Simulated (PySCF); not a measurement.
Donors bound to In(Cl)3. All species are isolated molecules in the gas phase. One relaxed conformer stands for each flexible species; it need not be the lowest. Strings in code marks are SMILES.

These are PBE-D3(BJ)/def2-TZVP // B3LYP-D3(BJ)/def2-SVP (PySCF) values and carry that method's errors. 

```tsv
species	dipole moment (D)	HOMO (eV)	S1 oscillator strength
free Lewis acid	0.00	-8.00	0.000
free base NH3	1.75	-6.07	–
free base N(CH3)3	…	-4.74	…
free base O(CH3)2 (`COC`)	1.09	-5.84	…
adduct with pyridine	–	-7.03	0.000
free base CH3CN (`CC#N`)	3.95	-8.07	0.000
adduct with CH3OH ([In(Cl)3(CH3OH)])	–	…	0.001
free base CH3OH	1.59	…	0.000
```

Task: What belongs in the gaps?

Result: 
- free base N(CH3)3, dipole moment (D): 0.34
- free base N(CH3)3, S1 oscillator strength: 0.042
- free base O(CH3)2 (`COC`), S1 oscillator strength: 0.055
- adduct with CH3OH ([In(Cl)3(CH3OH)]), HOMO (eV): -7.45
- free base CH3OH, HOMO (eV): -6.17
